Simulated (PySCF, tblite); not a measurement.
## ammonia and 2 × methanol

A gas-phase complex of ammonia and 2 × methanol; neutral, singlet. The structure comes from a short search (6 tight-binding starts) and was relaxed by PBE0-D3(BJ)/def2-SVPD; another way of binding may lie lower. No frequency run checks that it is a minimum.

```tsv
part	name	SMILES	atoms	charge	multiplicity
1	ammonia	N	1–4	0	1
2	methanol	CO	5–10	0	1
3	methanol	CO	11–16	0	1
```

Coordinates in Å:
```
N1     -0.438    0.290    0.499
H2      0.519    0.238    0.143
H3     -1.061   -0.095   -0.204
H4     -0.672    1.272    0.616
C5      0.117   -2.410    2.714
O6      0.478   -1.055    2.718
H7     -0.940   -2.555    2.995
H8      0.282   -2.882    1.728
H9      0.739   -2.935    3.451
H10    -0.043   -0.579    2.023
C11     3.650   -1.007    0.826
O12     2.412   -0.359    0.907
H13     4.294   -0.786    1.696
H14     3.545   -2.104    0.743
H15     4.165   -0.648   -0.076
H16     1.914   -0.665    1.691
```

Contacts between parts, classed by geometry: H10···N1 1.799 Å (hydrogen bond, 160°); H16···O6 1.808 Å (hydrogen bond, 158°); H2···O12 2.127 Å (hydrogen bond, 136°).

Interaction energies are complex less parts, with the parts frozen as they stand in it; counterpoise-corrected, in kcal/mol (PySCF).

(1) Give the interaction energy at each level run.

(2) What holds them together? Decompose the wB97M-D3(BJ)/def2-SVPD energy: frozen parts, their antisymmetrised product, then relaxation.

(3) Are the pair energies additive?

The parts were also relaxed and run alone, at the levels used for the complex: shieldings by PBE0/pcSseg-1; core levels by delta-SCF with SCAN, pcX-2 on the ionised atom and pcseg-1 elsewhere, spin-free X2C.

Values alone: O6–H10 bond (Å): 0.960; shielding of H10 (ppm): 32.07; shielding of N1 (ppm): 266.6; shielding of H16 (ppm): 32.07; shielding of O6 (ppm): 332.0; N1 1s core level (eV): 405.54; O6 1s core level (eV): 539.00; O12 1s core level (eV): 539.00.

(4) What does binding change?

Answers

(1) 
```csv
level,interaction,superposition error removed
wB97M-D3(BJ)/def2-SVPD,-17.38,-2.36
PBE0-D3(BJ)/def2-SVPD,-18.61,-2.30
```

(2) electrostatic -33.7, Pauli repulsion +35.5, orbital relaxation -18.3, dispersion correction -3.2 kcal/mol, which sum to the value before the counterpoise correction; the Pauli term holds the exchange-correlation of the frozen density too. Of the attraction, 61 % is electrostatic, 33 % is orbital relaxation, 6 % is dispersion correction.

(3) The pairs sum to -14.73 kcal/mol (1–2 -6.5, 1–3 -3.2, 2–3 -5.0); the rest of -2.65 is a many-body strengthening.

(4) 
```
              property   alone  in the complex  change
       O6–H10 bond (Å)   0.960           0.990  +0.030
shielding of H10 (ppm)   32.07           24.50   -7.56
 shielding of N1 (ppm)   266.6           250.6   -15.9
shielding of H16 (ppm)   32.07           27.37   -4.70
 shielding of O6 (ppm)   332.0           321.0   -11.0
 N1 1s core level (eV)  405.54          405.63   +0.08
 O6 1s core level (eV)  539.00          537.85   -1.15
O12 1s core level (eV)  539.00          537.89   -1.12
```

Run times (inputs of 16 atoms), on one thread of Arm Neoverse V1: PBE0/pcSseg-1 NMR shielding in PySCF, 14 s. The hosts were shared, so the times are rough.
